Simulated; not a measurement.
Born–Oppenheimer molecular dynamics of CHNS (4 atoms, charge 0, multiplicity 1). It starts from a relaxed structure.

The calculation used UKS PBE0-D4/def2-SVP.

| Item | Value |
| --- | --- |
| ensemble | NVE (velocity Verlet) |
| time step | 0.5 fs |
| steps asked | 166 |
| starting velocities drawn for | 500 K |
| seed | 645999 |

Frames 5 fs apart, positions in Å, forces in eV/Å.

Velocities at 5.0 fs (Å/ps):

```
N 0.16 3.56 -0.75
C 1.59 -6.77 4.68
S -0.53 0.26 -1.41
H -4.24 22.89 -0.65
```

```xyz
4
Properties=species:S:1:pos:R:3:forces:R:3 time_fs=5.0 energy_less_start_eV=0.044 T=331
N 1.002 -0.234 1.488 -1.39 -0.32 -2.16
C 0.373 -0.317 0.489 1.29 0.50 1.99
S -0.498 -0.414 -0.964 0.18 -0.74 0.10
H -0.812 0.880 -1.028 -0.08 0.57 0.07
4
Properties=species:S:1:pos:R:3:forces:R:3 time_fs=10.0 energy_less_start_eV=0.089 T=161
N 0.997 -0.219 1.476 1.08 -0.02 1.80
C 0.385 -0.346 0.517 -1.61 0.28 -2.70
S -0.501 -0.412 -0.970 0.19 0.81 0.72
H -0.815 0.953 -1.015 0.33 -1.07 0.18
4
Properties=species:S:1:pos:R:3:forces:R:3 time_fs=15.0 energy_less_start_eV=0.079 T=195
N 1.003 -0.205 1.482 -0.61 -0.45 -0.82
C 0.375 -0.368 0.509 0.29 0.68 0.19
S -0.501 -0.407 -0.971 0.58 -1.59 0.58
H -0.763 0.872 -0.963 -0.26 1.36 0.05
4
Properties=species:S:1:pos:R:3:forces:R:3 time_fs=20.0 energy_less_start_eV=0.086 T=171
N 1.001 -0.199 1.478 -1.16 -0.63 -1.65
C 0.368 -0.377 0.499 1.11 0.73 1.42
S -0.498 -0.409 -0.968 -0.04 0.86 0.41
H -0.741 0.962 -0.900 0.09 -0.96 -0.17
4
Properties=species:S:1:pos:R:3:forces:R:3 time_fs=25.0 energy_less_start_eV=0.081 T=188
N 0.985 -0.201 1.455 1.47 0.10 2.43
C 0.376 -0.374 0.507 -1.50 -0.07 -2.64
S -0.495 -0.408 -0.961 0.18 -0.21 0.40
H -0.713 0.917 -0.874 -0.15 0.18 -0.19
4
Properties=species:S:1:pos:R:3:forces:R:3 time_fs=30.0 energy_less_start_eV=0.057 T=280
N 0.984 -0.205 1.459 -0.51 -0.43 -0.72
C 0.366 -0.368 0.480 1.01 0.49 1.42
S -0.491 -0.408 -0.953 -0.32 -0.44 -0.54
H -0.719 0.909 -0.891 -0.18 0.38 -0.17
4
Properties=species:S:1:pos:R:3:forces:R:3 time_fs=35.0 energy_less_start_eV=0.070 T=230
N 0.980 -0.214 1.458 -0.31 -0.34 -0.48
C 0.370 -0.355 0.473 0.88 0.52 1.38
S -0.489 -0.411 -0.948 -0.75 0.91 -0.85
H -0.761 0.964 -0.946 0.18 -1.09 -0.05
4
Properties=species:S:1:pos:R:3:forces:R:3 time_fs=40.0 energy_less_start_eV=0.085 T=173
N 0.973 -0.229 1.454 1.61 0.06 2.59
C 0.386 -0.331 0.484 -1.46 0.21 -2.28
S -0.492 -0.410 -0.948 0.10 -1.71 -0.37
H -0.780 0.860 -1.015 -0.25 1.44 0.05
4
Properties=species:S:1:pos:R:3:forces:R:3 time_fs=45.0 energy_less_start_eV=0.052 T=300
N 0.986 -0.244 1.481 -0.93 -0.19 -1.69
C 0.385 -0.302 0.469 1.09 0.41 2.07
S -0.495 -0.417 -0.952 -0.48 0.74 -0.59
H -0.824 0.937 -1.067 0.32 -0.97 0.21
4
Properties=species:S:1:pos:R:3:forces:R:3 time_fs=50.0 energy_less_start_eV=0.010 T=463
N 0.988 -0.261 1.488 -0.27 0.03 -0.62
C 0.397 -0.266 0.482 0.00 -0.02 0.30
S -0.501 -0.421 -0.960 0.29 -0.29 0.27
H -0.815 0.880 -1.076 -0.01 0.28 0.06
4
Properties=species:S:1:pos:R:3:forces:R:3 time_fs=55.0 energy_less_start_eV=0.051 T=303
N 0.987 -0.279 1.487 0.97 0.11 1.49
C 0.408 -0.230 0.498 -1.58 -0.38 -2.37
S -0.505 -0.427 -0.966 0.70 -0.03 0.95
H -0.804 0.876 -1.071 -0.08 0.31 -0.06
4
Properties=species:S:1:pos:R:3:forces:R:3 time_fs=60.0 energy_less_start_eV=0.097 T=128
N 0.996 -0.293 1.500 -1.32 0.47 -2.39
C 0.396 -0.203 0.482 0.93 -0.87 1.83
S -0.504 -0.432 -0.965 0.23 1.42 0.61
H -0.811 0.926 -1.080 0.15 -1.02 -0.05
```

Of the whole run (83 fs, mean temperature of the second half 251 K): The conserved energy stayed within 0.24 meV per atom of its start (net change 0.23 meV per atom), so the integration is sound. The temperature averaged 0.50 of the 500 K drawn at the start: a run that starts near a minimum puts about half its kinetic energy into the potential. A run of 0.083 ps of so small a system gives no equilibrium averages.

Run time: 3.8 min on 1 CPU thread of a shared host.
